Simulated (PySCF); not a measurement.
# doublet C3H5Cl+ at 6 levels

We compute a comparison of 6 runs (UB3LYP/6-31G*, U-revPBE/def2-SVP, U-wB97M-V/def2-SVP, U-wB97X/def2-SVP, UPBE0/def2-SVP, USCS-MP2/def2-SVP) of doublet C3H5Cl+. 

The results are computed with PySCF 2.14.0.

3 further runs of the same task are left out: 3 set aside as unsound or not needed.

**1. Starting point**

The species is C3H5Cl+ (9 atoms), meant as a doublet with charge +1. As SMILES of the parent species, `C=C(C)Cl`. Geometry: relaxed at PBE0-D4/def2-TZVP. That shape belongs to the parent species and isn't relaxed for this state.

Bond lengths: C1–C2 1.323 Å, C2–C3 1.486 Å, C2–Cl4 1.739 Å, C1–H5 1.081 Å, C1–H6 1.083 Å, C3–H7 1.093 Å, C3–H8 1.093 Å, C3–H9 1.091 Å. Some angles: C1–C2–C3 126.4°, C1–C2–Cl4 119.8°, C3–C2–Cl4 113.8°, C2–C1–H5 122.1°, C2–C1–H6 119.5°, C2–C3–H7 110.6°, C2–C3–H8 110.6°, C2–C3–H9 110.3°, H5–C1–H6 118.4°, H7–C3–H8 107.3°.

**2. A single-point energy at UB3LYP/6-31G(d) (spherical functions) (run 1)**

geometry.xyz reads:

```xyz
9
C3H5Cl
C     -0.231310     1.302260    -0.474160
C     -0.190530    -0.019610    -0.427330
C      0.323140    -0.847030     0.695450
Cl    -0.777200    -0.951810    -1.773520
H     -0.621600     1.834610    -1.330690
H      0.135450     1.878140     0.367040
H     -0.459760    -1.507750     1.076110
H      1.148070    -1.480680     0.360190
H      0.673750    -0.208140     1.506920
```

calc.py reads:

```python
from pyscf import gto, dft

system = gto.M(
    atom='geometry.xyz',
    basis='6-31g*',
    spin=1,
    max_memory=1860,
    verbose=3,
    charge=1,
)

calc0 = dft.UKS(system, xc='b3lyp')
calc0.conv_tol = 1e-10
calc0.grids.level = 5
calc0.kernel()
if not calc0.converged:
    calc0 = calc0.newton().run(calc0.mo_coeff, calc0.mo_occ)

e_final = calc0.e_tot
print('Final energy', e_final)
```

The run is started by

```console
$ OMP_NUM_THREADS=1 python calc.py
```

What it wrote:

```text
WARN: HOMO -0.289877367916679 >= LUMO -0.28987736791668

converged SCF energy = -577.155973742082  <S^2> = 0.75387205  2S+1 = 2.0038683
Final energy -577.1559737420823
```

It took 48 s on 1 thread of Intel Xeon Platinum 8175M at 2.50GHz (Skylake/Cascade Lake), shared host; peak memory 0.38 GiB.

**3. A single-point energy at U-revPBE/def2-SVP (run 2)**

run.py reads:

```python
from pyscf import gto, dft

mol = gto.M(
    atom='''
C   -0.231310   1.302260  -0.474160
C   -0.190530  -0.019610  -0.427330
C    0.323140  -0.847030   0.695450
Cl  -0.777200  -0.951810  -1.773520
H   -0.621600   1.834610  -1.330690
H    0.135450   1.878140   0.367040
H   -0.459760  -1.507750   1.076110
H    1.148070  -1.480680   0.360190
H    0.673750  -0.208140   1.506920
''',
    spin=1,
    verbose=3,
    basis='def2-svp',
    max_memory=1860,
    charge=1,
)

mf = dft.UKS(mol)
mf.xc = 'revpbe'
mf.grids.level = 5
mf.conv_tol = 1e-10
mf.kernel()
if not mf.converged:
    mf = mf.newton().run(mf.mo_coeff, mf.mo_occ)

energy = mf.e_tot
print('Final energy', energy)
```

The run is started by

```console
$ OMP_NUM_THREADS=1 python run.py
```

What it wrote:

```text
converged SCF energy = -576.816672848453  <S^2> = 0.75282445  2S+1 = 2.0028225
Final energy -576.8166728484526
```

Wall time 40 s (1 thread of Intel Xeon Platinum 8175M at 2.50GHz (Skylake/Cascade Lake), shared host); peak memory 0.45 GiB.

Runs 3 to 5 aren't shown in full; the table further down has their settings and results.

**4. A single-point energy at USCS-MP2/def2-SVP (run 6)**

calc.py reads:

```python
from pyscf import gto, mp

mol = gto.Mole()
mol.atom = '''
C   -0.231310   1.302260  -0.474160
C   -0.190530  -0.019610  -0.427330
C    0.323140  -0.847030   0.695450
Cl  -0.777200  -0.951810  -1.773520
H   -0.621600   1.834610  -1.330690
H    0.135450   1.878140   0.367040
H   -0.459760  -1.507750   1.076110
H    1.148070  -1.480680   0.360190
H    0.673750  -0.208140   1.506920
'''
mol.max_memory = 1860
mol.spin = 1
mol.charge = 1
mol.verbose = 3
mol.basis = 'def2-svp'
mol.build()

mf = mol.UHF()
mf.conv_tol = 1e-10
mf.kernel()
if not mf.converged:
    mf = mf.newton().run(mf.mo_coeff, mf.mo_occ)

pt = mp.MP2(mf, frozen=8).run()
energy = mf.e_tot + 1.2 * pt.e_corr_os + pt.e_corr_ss / 3
print('E(%s) = %.9f' % ('SCS-MP2', energy))
```

The run is started by

```console
$ OMP_NUM_THREADS=1 python calc.py
```

What it wrote:

```text
converged SCF energy = -575.446046446013  <S^2> = 0.75739344  2S+1 = 2.0073798
E(UMP2) = -575.953815880953  E_corr = -0.507769434939984
E(SCS-UMP2) = -575.948961384854  E_corr = -0.502914938840816
E(SCS-MP2) = -575.948961385
```

It took 5.7 s on 1 thread of Intel Xeon Platinum 8175M at 2.50GHz (Skylake/Cascade Lake), shared host; peak memory 0.2 GiB.

**5. The series**

| run | level | nlc grid | integration grid | energy (Eh) | HOMO energy (eV) | LUMO energy (eV) | ⟨S²⟩ | wall time |
| --- | --- | --- | --- | --- | --- | --- | --- | --- |
| 1 | UB3LYP/6-31G* (spherical functions) | – | 5 | -577.155974 | -14.68 | -11.89 | 0.754 | 48 s |
| 2 | U-revPBE/def2-SVP | – | 5 | -576.816673 | -13.69 | -12.55 | 0.753 | 40 s |
| 3 | U-wB97M-V/def2-SVP | 1 | 5 | -576.836143 | -17.13 | -9.69 | 0.756 | 4.1 min |
| 4 | U-wB97X/def2-SVP | – | 5 | -576.891186 | -17.41 | -9.64 | 0.757 | 67 s |
| 5 | UPBE0/def2-SVP | – | 5 | -576.632243 | -15.09 | -11.74 | 0.755 | 41 s |
| 6 | USCS-MP2/def2-SVP | – | – | -575.948961 | -18.11 | -7.40 | 0.757 | 5.7 s |

**6. Summary of results**

```
                                                         quantity          value
                                              run 6: total energy  -575.94896 Eh
run 6: HOMO energy (Hartree–Fock orbitals) (highest over α and β)      -18.11 eV
 run 6: LUMO energy (Hartree–Fock orbitals) (lowest over α and β)       -7.40 eV
               run 6: correlation energy (8 core orbitals frozen)     -502.9 mEh
                         run 6: ⟨S²⟩ of the reference determinant          0.757
```

Totals of different functionals can't be ranked against each other. All runs together took 7.5 min, the longest 4.1 min.
